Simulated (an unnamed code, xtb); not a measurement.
Molecule: CS2 (charge 0, triplet). This is an excited triplet: at this geometry the singlet lies 1.06 eV lower at RI-MP2/CBS(aug-cc-pV(T+d)Z,aug-cc-pV(Q+d)Z)+[CCSD(T)-MP2]/aug-cc-pV(T+d)Z. 
Structure (B3LYP-D3(BJ)/def2-TZVP (unnamed code) minimum search):
SMILES: [S]C#[S]
```xyz
3

C     -0.5449    -0.1896    -0.2270
S     -0.4085    -0.1108     1.3903
S      0.6128     0.1819    -1.3052
```
Charge 0, spin multiplicity 3.

Harmonic wavenumbers from GFN2-xTB (xtb, at its own minimum), cm⁻¹: 238, 823, 1067.

Question: Give the harmonic wavenumbers at B3LYP-D3(BJ)/def2-TZVP (unnamed code, finite differences of forces, unscaled).

Answer: 278, 802, 1045 cm⁻¹. Zero-point energy 3.0 kcal/mol.

Question: From these and the geometry, give the ideal-gas thermochemistry at 298.15 K and 1 atm (rigid rotor, harmonic oscillator).

Answer: Point group C2v, rotational symmetry number 2. Rotational constants 92.18, 3.756, 3.609 GHz. S(trans) 38.91, S(rot) 21.69, S(vib) 1.83, S(elec, spin only) 2.18, S 64.6 cal/(mol K). H(298) - H(0) 2.72 kcal/mol; G - E(el) -13.5 kcal/mol.
